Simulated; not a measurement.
in.yaml

```yaml
crystal:
  periodic: [false, false, false]
  atoms:
    - {symbol: Mo, position_ang: [0.000000, 0.000000, 0.000000]}
    - {symbol: H, position_ang: [0.000000, 1.281000, 1.271300]}
    - {symbol: H, position_ang: [0.000700, -1.271300, 1.281000]}
    - {symbol: H, position_ang: [-0.000700, 1.271300, -1.281000]}
    - {symbol: H, position_ang: [0.000000, -1.281000, -1.271300]}
basis:
  gaussian: {orbitals: def2-SVP}
total_charge: 1
magnetization: {spin_polarized: false, initial_magnetization: 7}
correlation: {active_space: {ras: {orbitals: [5, 7, 39], electrons: 17, max_holes: 2, max_particles: 2}, fixed_orbitals: true}}
scf: {lower_state_search: off}
```

```sh
$ dft run in.yaml --threads 1 --pin off --events-out ev --progress --plain --max-ram 2393MiB
```

The program prints:

```
these checks for a lower state are left out or cut short: stability, starts, cluster_reference, orbital_swaps, neighbouring_geometries, increment
535 factors; integrals over basis functions are off by at most 1.6e-3 eV
mean field evaluation 1: about -1883.4182 eV, gradient 1.6e1 eV
mean field evaluation 2: about -1883.6468 eV, gradient 1.6e1 eV
mean field evaluation 4: about -1885.2082 eV, gradient 2.7e0 eV
mean field evaluation 8: about -1885.2589 eV, gradient 1.2e-1 eV
mean field evaluation 16: about -1885.2593 eV, gradient 3.5e-3 eV
mean field evaluation 32: about -1885.5625 eV, gradient 3.2e-6 eV
mean field -1885.56252336 eV, -69.2931446534 hartree, gradient 3.2e-6 eV, S^2 15.750000; 0 other end points of the search recorded, 0 dependent functions left out
reference -1885.56252336 eV, -69.2931446534 hartree; 12, 5 occupied and 39, 46 virtual orbitals, 535 factors
state -1892.38082156 eV, -69.5437124905 hartree
Total energy: -1892.38082156 eV, -69.5437124905 hartree
Checks for a lower state left out: stability, starts, cluster_reference, orbital_swaps, neighbouring_geometries, increment
```

Natural occupations: 1.9967 1.9875 1.9869 1.9866 1.9367 1.0037 0.9981 0.9964 0.9941 0.9940 0.9926 0.9924 0.0392 0.0102 0.0080 0.0075 0.0071 0.0065 0.0057 0.0051 0.0048 0.0048 0.0048 0.0047.

Ran on 1 thread of Arm Neoverse V2, shared host: 2.9 min wall, 0.43 GiB peak host memory.
